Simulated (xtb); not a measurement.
# C4H8O2 (1,3-dioxane) at GFN1-xTB

Aim: the vertical singlet–triplet gap of C4H8O2 (1,3-dioxane) at GFN1-xTB, from 2 runs. 

The calculation is run with xtb 6.7.1.

10 further runs of the same task are left out: 10 set aside as unsound or not needed.

## Step 1: The molecule

C4H8O2: 14 atoms, total charge 0, spin state singlet. As SMILES, `C1COCOC1`. The shape is that of a GFN2-xTB optimisation. The six-membered ring is boat-like, not the chair, which as a rule lies lower.

Bond lengths: C1–C2 1.539 Å, C2–O3 1.414 Å, O3–C4 1.399 Å, C4–O5 1.398 Å, C1–C6 1.538 Å, O5–C6 1.415 Å, C1–H7 1.089 Å, C1–H8 1.089 Å, C2–H9 1.090 Å, C2–H10 1.099 Å, C4–H11 1.103 Å, C4–H12 1.103 Å, C6–H13 1.090 Å, C6–H14 1.099 Å. Some angles: C1–C2–O3 110.1°, C2–C1–C6 107.0°, C2–O3–C4 111.5°, O3–C4–O5 113.7°, C4–O5–C6 111.4°, C1–C6–O5 110.0°, C1–C2–H9 111.9°, C1–C2–H10 110.1°, O3–C2–H9 106.0°, O3–C2–H10 109.5°.

## Step 2: Energy and forces at GFN1-xTB

Contents of detailed.inp:

```
$chrg 0
$spin 0
$end
```

Contents of in.coord:

```
$coord angs
     0.0607900     1.2388200     0.3200300  C
    -0.6532700     0.6449900    -0.9066300  C
     0.0191800    -0.5207300    -1.3421700  O
    -0.0763900    -1.5491200    -0.3990200  C
    -0.1015500    -1.0985000     0.9243600  O
     0.6884100     0.0635400     1.0887500  C
    -0.6605500     1.7677400     0.9420000  H
     0.8412300     1.9350700     0.0153700  H
    -0.6444300     1.3304900    -1.7543000  H
    -1.6932400     0.3955700    -0.6545200  H
    -1.0053000    -2.1290800    -0.5332900  H
     0.7943800    -2.2014500    -0.5821600  H
     0.7255400     0.2523700     2.1616800  H
     1.7052000    -0.1297200     0.7199000  H
$end
```

Run with:

```bash
$ xtb in.coord --grad --json --input detailed.inp --gfn 1 > out.txt 2> xtb.err
```

Log:

```text
* xtb version 6.7.1
[...]
          :  # basis functions                  40          :
[...]
          :  # electrons                        36          :
[...]
          :  Hamiltonian                  GFN1-xTB          :
[...]
          :  net charge                          0          :
          :  unpaired electrons                  0          :
[...]
   *** convergence criteria satisfied after 10 iterations ***
[...]
         ::                     SUMMARY                     ::
         :::::::::::::::::::::::::::::::::::::::::::::::::::::
         :: total energy             -22.181679477835 Eh    ::
         :: gradient norm              0.016757620580 Eh/a0 ::
         :: HOMO-LUMO gap              8.381154399932 eV    ::
         ::.................................................::
         :: SCC energy               -22.361124463862 Eh    ::
         :: -> electrostatic           0.080310258630 Eh    ::
         :: repulsion energy           0.184056052664 Eh    ::
         :: dispersion energy         -0.004611066636 Eh    ::
         :: halogen bond corr.         0.000000000000 Eh    ::
         :: add. restraining           0.000000000000 Eh    ::
         :: total charge              -0.000000000000 e     ::
         :::::::::::::::::::::::::::::::::::::::::::::::::::::
[...]
        18        2.0000           -0.4320740             -11.7573 (HOMO)
        19                         -0.1240722              -3.3762 (LUMO)
[...]
     #   Z sym  total        # sym  WBO       # sym  WBO       # sym  WBO
 ---------------------------------------------------------------------------
     1   6 C    3.998 --     6 C    0.994     2 C    0.994     8 H    0.981
                             7 H    0.981
     2   6 C    3.917 --     1 C    0.994     9 H    0.978    10 H    0.975
                             3 O    0.940
     3   8 O    2.017 --     4 C    0.950     2 C    0.940
     4   6 C    3.864 --    11 H    0.965    12 H    0.965     5 O    0.950
                             3 O    0.950
     5   8 O    2.018 --     4 C    0.950     6 C    0.939
     6   6 C    3.917 --     1 C    0.994    13 H    0.978    14 H    0.975
                             5 O    0.939
     7   1 H    1.007 --     1 C    0.981
     8   1 H    1.007 --     1 C    0.981
     9   1 H    1.018 --     2 C    0.978
[...]
          | TOTAL ENERGY              -22.181679477835 Eh   |
          | GRADIENT NORM               0.016757620580 Eh/α |
          | HOMO-LUMO GAP               8.381154399932 eV   |
           -------------------------------------------------
[...]
```

Standard error:

```text
normal termination of xtb
```

Wall time 0.039 s (1 thread of Intel Xeon Platinum 8375C at 2.90GHz (Ice Lake), shared host).

## Step 3: The triplet at the same level

Contents of .CHRG:

```
0
```

Contents of .UHF:

```
2
```

in.coord is that of step 2.

Run with:

```bash
$ xtb --gfn 1 --grad --json -P 1 -- in.coord | tee run.log
```

Log:

```text
* xtb version 6.7.1
[...]
          :  # basis functions                  40          :
[...]
          :  # electrons                        36          :
[...]
          :  Hamiltonian                  GFN1-xTB          :
[...]
          :  net charge                          0          :
          :  unpaired electrons                  2          :
[...]
   *** convergence criteria satisfied after 26 iterations ***
[...]
         ::                     SUMMARY                     ::
         :::::::::::::::::::::::::::::::::::::::::::::::::::::
         :: total energy             -21.861585682835 Eh    ::
         :: gradient norm              0.049884584654 Eh/a0 ::
         :: HOMO-LUMO gap              0.015156384198 eV    ::
         ::.................................................::
         :: SCC energy               -22.041030668862 Eh    ::
         :: -> electrostatic           0.058626051002 Eh    ::
         :: repulsion energy           0.184056052664 Eh    ::
         :: dispersion energy         -0.004611066636 Eh    ::
         :: halogen bond corr.         0.000000000000 Eh    ::
         :: add. restraining           0.000000000000 Eh    ::
         :: total charge               0.000000000005 e     ::
         :::::::::::::::::::::::::::::::::::::::::::::::::::::
[...]
        19        0.5728           -0.1262846              -3.4364 (HOMO)
        20        0.4272           -0.1257276              -3.4212 (LUMO)
[...]
     #   Z sym  total        # sym  WBO       # sym  WBO       # sym  WBO
 ---------------------------------------------------------------------------
     1   6 C    3.952 --     8 H    0.966     7 H    0.966     6 C    0.928
                             2 C    0.928
     2   6 C    3.848 --     3 O    0.952     9 H    0.952     1 C    0.928
                            10 H    0.907
     3   8 O    2.218 --     4 C    1.004     2 C    0.952
     4   6 C    3.785 --     5 O    1.004     3 O    1.004    11 H    0.828
                            12 H    0.828
     5   8 O    2.218 --     4 C    1.004     6 C    0.951
     6   6 C    3.848 --    13 H    0.951     5 O    0.951     1 C    0.928
                            14 H    0.908
     7   1 H    1.059 --     1 C    0.966
     8   1 H    1.059 --     1 C    0.966
     9   1 H    1.075 --     2 C    0.952
[...]
          | TOTAL ENERGY              -21.861585682835 Eh   |
          | GRADIENT NORM               0.049884584654 Eh/α |
          | HOMO-LUMO GAP               0.015156384198 eV   |
           -------------------------------------------------
[...]
```

Standard error:

```text
normal termination of xtb
```

Wall time 0.047 s (1 thread of Intel Xeon Platinum 8375C at 2.90GHz (Ice Lake), shared host).

## Step 4: What came out

At GFN1-xTB:

| quantity | value |
| --- | --- |
| singlet: total energy | -22.18168 Eh |
| singlet: dipole moment | 1.40 D |
| singlet: HOMO energy | -11.76 eV |
| singlet: LUMO energy | -3.38 eV |
| singlet: HOMO–LUMO gap | 8.38 eV |
| singlet: dispersion energy | -12.11 kJ/mol |
| singlet: largest force on an atom | 0.643 eV/Å |
| triplet: total energy | -21.86159 Eh |
| triplet: dipole moment | 0.66 D |
| triplet: HOMO energy (partly filled) | -3.44 eV |
| triplet: LUMO energy | -3.42 eV |
| triplet: dispersion energy | -12.11 kJ/mol |
| triplet: largest force on an atom | 1.272 eV/Å |
| vertical energy of the triplet above the singlet | 8.710 eV |

**Reading.** The method runs without spin polarisation, so open shells lack the exchange term that lowers high spin: such gaps come out too high and can have the wrong sign. The largest force (singlet) is 0.64 eV/Å: the shape isn't a stationary point for this species at this level. At this shape the triplet lies 8.71 eV (840 kJ/mol) above the singlet.
